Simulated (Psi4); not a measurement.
# P2 (diphosphorus) at TPSSh/def2-TZVPPD

What is the vertical electron affinity of P2 (diphosphorus) at TPSSh/def2-TZVPPD? 

Program for the calculation: Psi4 1.11.

### 1 The molecule

The species is P2 (2 atoms), meant as a singlet with charge 0. As SMILES, `P#P`. The bond length is the measured one.

Bond lengths: P1–P2 1.893 Å.

### 2 Energy and forces at TPSSh/def2-TZVPPD

File job.json:

```json
{
  "schema_name": "qcschema_input",
  "schema_version": 1,
  "molecule": {
    "schema_name": "qcschema_molecule",
    "schema_version": 2,
    "symbols": ["P", "P"],
    "geometry": [0.0, 0.0, 0.0, 0.0, 0.0, 3.57800744],
    "molecular_charge": 0,
    "molecular_multiplicity": 1,
    "fix_symmetry": "c1",
    "fix_com": true,
    "fix_orientation": true
  },
  "driver": "gradient",
  "model": {
    "method": "tpssh",
    "basis": "def2-TZVPPD"
  },
  "keywords": {
    "reference": "rks",
    "puream": true,
    "e_convergence": 1e-09,
    "d_convergence": 1e-08,
    "scf_type": "pk",
    "dft_radial_points": 99,
    "dft_spherical_points": 590,
    "scf_properties": ["WIBERG_LOWDIN_INDICES", "QUADRUPOLE", "MAYER_INDICES"]
  }
}
```

Command:

```bash
psi4 --qcschema job.json -n 1 --memory 1600MB
```

stdout:

```text
[...]
  Running in c1 symmetry.
[...]
  Nuclear repulsion =   62.884162141373302
[...]
  Multiplicity = 1
[...]
  Nalpha       = 15
  Nbeta        = 15
[...]
    Number of basis functions: 96
[...]
   @RKS iter   1:  -682.64515270851723   -2.49686e-01   5.64976e-03 ADIIS/DIIS
[...]
   @RKS iter   8:  -682.73973690109460   -2.16005e-12   5.33058e-09 DIIS
[...]
    Orbital Energies [Eh]
    ---------------------
    Doubly Occupied:
       1A    -76.946312     2A    -76.946284     3A     -6.502196
       4A     -6.501768     5A     -4.651326     6A     -4.651326
       7A     -4.651134     8A     -4.651134     9A     -4.647872
      10A     -4.645680    11A     -0.660524    12A     -0.451017
      13A     -0.284570    14A     -0.278084    15A     -0.278084
[...]
  @RKS Final Energy:  -682.73973690109460
   => Energetics <=
    Nuclear Repulsion Energy =             62.8841621413733023
    One-Electron Energy =               -1069.1984642232002898
    Two-Electron Energy =                 365.5170676794567157
    DFT Exchange-Correlation Energy =     -41.9425024987243873
    Empirical Dispersion Energy =           0.0000000000000000
    VV10 Nonlocal Energy =                  0.0000000000000000
    Total Energy =                       -682.7397369010947159
[...]
 Multipole Moments:
 ------------------------------------------------------------------------------------
     Multipole            Electronic (a.u.)      Nuclear  (a.u.)        Total (a.u.)
 ------------------------------------------------------------------------------------
 L = 1.  Multiply by 2.5417464519 to convert [e a0] to [Debye]
 Dipole X            :          0.0000000            0.0000000            0.0000000
 Dipole Y            :          0.0000000            0.0000000            0.0000000
 Dipole Z            :        -53.6701116           53.6701116            0.0000000
 Magnitude           :                                                    0.0000000
 L = 2.  Multiply by 1.3450342976 to convert [e a0^2] to [Debye ang]
 Quadrupole XX       :        -19.1895445            0.0000000          -19.1895445
 Quadrupole XY       :          0.0000000            0.0000000            0.0000000
[...]
  -Total Gradient:
     Atom            X                  Y                   Z
    ------   -----------------  -----------------  -----------------
       1        0.000000000005     0.000000000038    -0.003472626668
       2       -0.000000000005    -0.000000000039     0.003472626665
[...]
```

The result, in JSON:

```text
{
 "driver": "gradient",
 "model": {
  "method": "tpssh",
  "basis": "def2-TZVPPD"
 },
 "success": true,
 "return_result": [4.683311441028856e-12, 3.8385091358076354e-11, -0.0034726266682169604, -5.2524792727222655e-12, -3.857500604838811e-11, 0.003472626664882683],
 "properties": {
  "calcinfo_nbasis": 96,
  "calcinfo_nmo": 96,
  "calcinfo_nalpha": 15,
  "calcinfo_nbeta": 15,
  "calcinfo_natom": 2,
  "nuclear_repulsion_energy": 62.8841621413733,
  "return_energy": -682.7397369010946,
  "return_gradient": [4.683311441028856e-12, 3.8385091358076354e-11, -0.0034726266682169604, -5.2524792727222655e-12, -3.857500604838811e-11, 0.003472626664882683],
  "scf_one_electron_energy": -1069.1984642232003,
  "scf_two_electron_energy": 365.5170676794567,
  "scf_xc_energy": -41.94250249872439,
  "scf_dipole_moment": [1.4661305427601532e-15, 2.616073458699581e-14, 2.116038899657724e-09],
  "scf_total_energy": -682.7397369010946,
  "scf_total_gradient": [4.683311441028856e-12, 3.8385091358076354e-11, -0.0034726266682169604, -5.2524792727222655e-12, -3.857500604838811e-11, 0.003472626664882683],
  "scf_iterations": 8
 }
}
```

Wall time 18 s (1 thread of Intel Xeon at 2.80GHz (Skylake/Cascade Lake), shared host); peak memory 0.71 GiB.

### 3 The doublet anion: the energy at UTPSSh/def2-TZVPPD

File calc.py:

```python
import psi4

psi4.set_memory(1600000000)
psi4.set_num_threads(1)
psi4.set_output_file('p2.out', False)

geom = psi4.geometry("""
-1 2
P      0.000000     0.000000     0.000000
P      0.000000     0.000000     1.893400
symmetry c1
no_reorient
no_com
""")

psi4.set_options({
    'basis': 'def2-TZVPPD',
    'reference': 'uks',
    'puream': True,
    'e_convergence': 1e-09,
    'd_convergence': 1e-08,
    'scf_type': 'pk',
    'dft_radial_points': 99,
    'dft_spherical_points': 590,
    'maxiter': 100,
})

result, w = psi4.energy('TPSSH', molecule=geom, return_wfn=True)
psi4.oeprop(w, 'DIPOLE', 'MULLIKEN_CHARGES', 'MAYER_INDICES')
print(f'TPSSH energy: {result:.10f} Eh')
```

Command:

```bash
python calc.py
```

p2.out:

```text
[...]
  Running in c1 symmetry.
[...]
  Nuclear repulsion =   62.884162036944126
[...]
  Multiplicity = 2
[...]
  Nalpha       = 16
  Nbeta        = 15
[...]
    Number of basis functions: 96
[...]
   @UKS iter   1:  -682.55143839952348   -1.55972e-01   7.00392e-03 ADIIS/DIIS
[...]
   @UKS iter  10:  -682.75847973563248   -6.59384e-12   3.69910e-09 DIIS
[...]
   @S^2 Observed:                7.568512704E-01
[...]
    Orbital Energies [Eh]
    ---------------------
    Alpha Occupied:
       1A    -76.688338     2A    -76.688310     3A     -6.245860
       4A     -6.245435     5A     -4.396149     6A     -4.395955
       7A     -4.393805     8A     -4.393617     9A     -4.392866
      10A     -4.390649    11A     -0.422323    12A     -0.220853
      13A     -0.056775    14A     -0.054814    15A     -0.050645
      16A      0.072416
    Alpha Virtual:
      17A      0.108132    18A      0.177251    19A      0.200855
      20A      0.263717    21A      0.265356    22A      0.265937
      23A      0.293791    24A      0.296874    25A      0.302500
[...]
  @UKS Final Energy:  -682.75847973563248
   => Energetics <=
    Nuclear Repulsion Energy =             62.8841620369441259
    One-Electron Energy =               -1076.6754504936529884
    Two-Electron Energy =                 373.2027743299984195
    DFT Exchange-Correlation Energy =     -42.1699656089219488
    Empirical Dispersion Energy =           0.0000000000000000
    VV10 Nonlocal Energy =                  0.0000000000000000
    Total Energy =                       -682.7584797356324771
[...]
 Multipole Moments:
 ------------------------------------------------------------------------------------
     Multipole            Electronic (a.u.)      Nuclear  (a.u.)        Total (a.u.)
 ------------------------------------------------------------------------------------
 L = 1.  Multiply by 2.5417464519 to convert [e a0] to [Debye]
 Dipole X            :          0.0000000            0.0000000            0.0000000
 Dipole Y            :          0.0000000            0.0000000            0.0000000
 Dipole Z            :        -55.4591154           53.6701117           -1.7890037
 Magnitude           :                                                    1.7890037
[...]
  Mulliken Charges: (a.u.)
   Center  Symbol    Alpha    Beta     Spin     Total
       1     P     8.00000  7.50000  0.50000 -0.50000
       2     P     8.00000  7.50000  0.50000 -0.50000
   Total alpha = 16.00000, Total beta = 15.00000, Total charge = -1.00000
  Mayer Bond Indices:
  Total Bond Index:
  Irrep: 1 Size: 2 x 2
                 1                   2
[...]
```

Standard output:

```text
TPSSH energy: -682.7584797356 Eh
```

Wall time 23 s (1 thread of Intel Xeon at 2.80GHz (Skylake/Cascade Lake), shared host); peak memory 0.71 GiB.

### 4 Summary of results

Level: TPSSh/def2-TZVPPD.

| quantity | value |
| --- | --- |
| singlet P2: total energy | -682.73974 Eh |
| singlet P2: dipole moment | 0.00 D |
| singlet P2: HOMO energy | -7.57 eV |
| singlet P2: LUMO energy | -3.04 eV |
| singlet P2: HOMO–LUMO gap | 4.53 eV |
| singlet P2: largest force on an atom | 0.179 eV/Å |
| doublet anion: total energy | -682.75848 Eh |
| doublet anion: HOMO energy (highest over α and β) | 1.97 eV |
| doublet anion: LUMO energy (lowest over α and β) | 2.94 eV |
| doublet anion: ⟨S²⟩ | 0.757 |
| vertical electron affinity (to the doublet anion) | 0.510 eV |

In words: At fixed nuclei the extra electron is bound by 0.51 eV (11.8 kcal/mol). The HOMO (doublet anion) lies at positive energy, 1.97 eV; only total energies tell whether the electron is bound.
